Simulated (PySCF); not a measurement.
Gas-phase reaction: 3 CF + 3 CH3 → C2HF3 + C4H8 (trans-2-butene)

Computed with PySCF and rigid-rotor harmonic-oscillator thermochemistry at 1 bar. † marks an energy on the PBE0/def2-TZVP geometry and frequencies; other levels use their own. MP2 freezes the core. Open shells (unrestricted): CF (multiplicity 2, electronic degeneracy 4), CH3 (multiplicity 2); the rest are closed-shell singlets. Spin-orbit splitting is ignored; it lowers the true energy and changes the entropy of CF. MP2 isn't extrapolated to the basis-set limit; its ΔH°(298 K) is -1730.8 kJ in def2-SVP and -1738.0 kJ in def2-TZVPP. The harmonic model lacks anharmonicity and excited electronic states, which grow with temperature; levels with a mode under 35 cm⁻¹ are left out. Internal rotation in C4H8 (trans-2-butene) is treated as a harmonic vibration of one conformer, which makes the entropy rough.

```tsv
level	ΔE electronic, kJ	ΔH°(298 K), kJ	ΔS°(298 K), J/K	ΔG°(1200 K), kJ
MP2/def2-TZVPP†	-1814	-1738	-640	-959
PBE/def2-SVP	-1854	-1781	-639	-1004
PBE0/def2-QZVP†	-1769	-1693	-640	-913
ωB97M-V/def2-TZVP†	-1756	-1680	-640	-901
ωB97X-V/def2-TZVP†	-1749	-1673	-640	-894
```
ΔH° is lowest at PBE/def2-SVP and highest at ωB97X-V/def2-TZVP†. No reference value is set beside these.
